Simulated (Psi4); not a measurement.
# C2H4Cl2 (1,1-dichloroethane) at PBE/cc-pV(T+d)Z (density fitting, sweep point 4)

Aim: the vertical ionisation energy of C2H4Cl2 (1,1-dichloroethane) at PBE/cc-pV(T+d)Z (density fitting, sweep point 4), from 2 runs. 

The results are computed with Psi4 1.11.

**1. The structure to begin with**

C2H4Cl2 has 8 atoms, charge 0, and is taken as a singlet. SMILES: `CC(Cl)Cl`. The shape is that of a PBE0-D4/def2-TZVP optimisation.

Bond lengths: C1–C2 1.504 Å, C2–Cl3 1.777 Å, C2–Cl4 1.777 Å, C1–H5 1.090 Å, C1–H6 1.091 Å, C1–H7 1.091 Å, C2–H8 1.087 Å. Some angles: C1–C2–Cl3 110.8°, C1–C2–Cl4 110.8°, Cl3–C2–Cl4 110.4°, C1–C2–H8 112.5°, Cl3–C2–H8 106.0°, Cl4–C2–H8 106.0°, C2–C1–H5 110.4°, C2–C1–H6 109.6°, C2–C1–H7 109.6°, H5–C1–H6 109.0°.

**2. A single-point energy at PBE/cc-pV(T+d)Z (density fitting, sweep point 4)**

The input, c2h4cl2.dat:

```
memory 1.6 GB

molecule molecule1 {
  C      0.40254946     1.50822821    -0.00400622
  C     -0.35135678    -1.21966704     0.24899031
  Cl     2.09343860    -3.24218421    -0.85220979
  Cl    -3.20788569    -1.82870687    -1.40918767
  H      0.73618061     1.98005503    -1.98128336
  H     -1.10182371     2.71334436     0.72941539
  H      2.12996701     1.85166704     1.06907476
  H     -0.70105060    -1.76271763     2.19918767
  units au
  symmetry c1
}

set basis cc-pV(T+d)Z
set puream true
set scf_type df
set dft_radial_points 99
set dft_spherical_points 590

energy_value, wavefunction = energy('pbe', return_wfn=True)
print_variables()
```

On the command line:

```sh
psi4 -i c2h4cl2.dat -o c2h4cl2.out -n 1
```

c2h4cl2.out:

```text
[...]
  Running in c1 symmetry.
[...]
  Nuclear repulsion =  209.822857910005155
[...]
  Multiplicity = 1
[...]
  Nalpha       = 25
  Nbeta        = 25
[...]
    Number of basis functions: 194
[...]
   @DF-RKS iter   1:  -998.19566006147659    1.94204e-01   4.74347e-03 DIIS/ADIIS
[...]
   @DF-RKS iter   9:  -998.60699511739938   -4.13163e-08   3.21199e-07 DIIS
[...]
    Orbital Energies [Eh]
    ---------------------
    Doubly Occupied:
       1A   -100.701279     2A   -100.701277     3A    -10.009957
       4A     -9.904309     5A     -9.185807     6A     -9.185805
       7A     -7.011203     8A     -7.011202     9A     -7.000613
      10A     -7.000612    11A     -7.000253    12A     -7.000253
      13A     -0.834843    14A     -0.751197    15A     -0.682699
      16A     -0.559753    17A     -0.449750    18A     -0.430844
      19A     -0.402149    20A     -0.356786    21A     -0.354955
      22A     -0.290373    23A     -0.281793    24A     -0.265065
      25A     -0.264456
[...]
  @DF-RKS Final Energy:  -998.60699511739938
   => Energetics <=
    Nuclear Repulsion Energy =            209.8228579100051547
    One-Electron Energy =               -1793.1910652487924835
    Two-Electron Energy =                 653.0763301113374837
    DFT Exchange-Correlation Energy =     -68.3151178899496330
    Empirical Dispersion Energy =           0.0000000000000000
    VV10 Nonlocal Energy =                  0.0000000000000000
    Total Energy =                       -998.6069951173993786
[...]
 Multipole Moments:
 ------------------------------------------------------------------------------------
     Multipole            Electronic (a.u.)      Nuclear  (a.u.)        Total (a.u.)
 ------------------------------------------------------------------------------------
 L = 1.  Multiply by 2.5417464519 to convert [e a0] to [Debye]
 Dipole X            :         -1.3434160            1.4538219            0.1104059
 Dipole Y            :         -5.9765138            6.5811276            0.6046138
 Dipole Z            :         -2.3803978            2.8639390            0.4835412
 Magnitude           :                                                    0.7820226
[...]
```

It took 47 s on 1 thread of Intel Xeon at 2.70GHz, shared host; peak memory 1.2 GiB.

**3. The doublet cation**

The input, calc.in:

```
memory 1600 mb

molecule system {
  1 2
  C      0.40254946     1.50822821    -0.00400622
  C     -0.35135678    -1.21966704     0.24899031
  Cl     2.09343860    -3.24218421    -0.85220979
  Cl    -3.20788569    -1.82870687    -1.40918767
  H      0.73618061     1.98005503    -1.98128336
  H     -1.10182371     2.71334436     0.72941539
  H      2.12996701     1.85166704     1.06907476
  H     -0.70105060    -1.76271763     2.19918767
  units bohr
  symmetry c1
}

set {
  basis                cc-pV(T+d)Z
  reference            uks
  puream               true
  scf_type             df
  dft_radial_points    99
  dft_spherical_points 590
  maxiter              100
}

energy('pbe')
```

On the command line:

```sh
psi4 -i calc.in -o calc.out -n 1
```

calc.out:

```text
[...]
  Running in c1 symmetry.
[...]
  Nuclear repulsion =  209.822857910005155
[...]
  Multiplicity = 2
[...]
  Nalpha       = 25
  Nbeta        = 24
[...]
    Number of basis functions: 194
[...]
   @DF-UKS iter   1:  -997.81948615083979    5.70377e-01   4.66639e-03 DIIS/ADIIS
[...]
   @DF-UKS iter  13:  -998.22468888188791   -9.80748e-08   9.97166e-07 DIIS
[...]
   @S^2 Observed:                7.513085095E-01
[...]
    Orbital Energies [Eh]
    ---------------------
    Alpha Occupied:
       1A   -100.978283     2A   -100.978273     3A    -10.258492
       4A    -10.116723     5A     -9.459219     6A     -9.459210
       7A     -7.282800     8A     -7.282791     9A     -7.280532
      10A     -7.280524    11A     -7.271476    12A     -7.271467
      13A     -1.089537    14A     -1.012956    15A     -0.912767
      16A     -0.795859    17A     -0.689406    18A     -0.667970
      19A     -0.634646    20A     -0.574581    21A     -0.565753
      22A     -0.544126    23A     -0.533734    24A     -0.527056
      25A     -0.510904
    Alpha Virtual:
[...]
  @DF-UKS Final Energy:  -998.22468888188791
   => Energetics <=
    Nuclear Repulsion Energy =            209.8228579100051547
    One-Electron Energy =               -1780.6465738833667274
    Two-Electron Energy =                 640.5690507769049873
    DFT Exchange-Correlation Energy =     -67.9700236854311726
    Empirical Dispersion Energy =           0.0000000000000000
    VV10 Nonlocal Energy =                  0.0000000000000000
    Total Energy =                       -998.2246888818879142
[...]
 Multipole Moments:
 ------------------------------------------------------------------------------------
     Multipole            Electronic (a.u.)      Nuclear  (a.u.)        Total (a.u.)
 ------------------------------------------------------------------------------------
 L = 1.  Multiply by 2.5417464519 to convert [e a0] to [Debye]
 Dipole X            :         -1.3448081            1.4538219            0.1090138
 Dipole Y            :         -5.9550648            6.5811276            0.6260628
 Dipole Z            :         -2.3101265            2.8639390            0.5538126
 Magnitude           :                                                    0.8429395
[...]
```

Run time: 1.8 min. Hardware: 1 thread of Intel Xeon at 2.70GHz, shared host; peak memory 1.2 GiB.

**4. Outcome**

Level: PBE/cc-pV(T+d)Z (density fitting, sweep point 4).

```
                                          quantity          value
                     singlet C2H4Cl2: total energy  -998.60700 Eh
                    singlet C2H4Cl2: dipole moment         1.99 D
                      singlet C2H4Cl2: HOMO energy       -7.20 eV
                      singlet C2H4Cl2: LUMO energy       -1.06 eV
                    singlet C2H4Cl2: HOMO–LUMO gap        6.13 eV
                      doublet cation: total energy  -998.22469 Eh
doublet cation: HOMO energy (highest over α and β)      -13.73 eV
 doublet cation: LUMO energy (lowest over α and β)      -13.61 eV
                              doublet cation: ⟨S²⟩          0.751
vertical ionisation energy (to the doublet cation)      10.403 eV
```

**Reading.** Removing an electron at fixed nuclei costs 10.40 eV (240 kcal/mol). −ε(HOMO) before ionisation, 7.20 eV, is 3.21 eV below this ionisation energy.
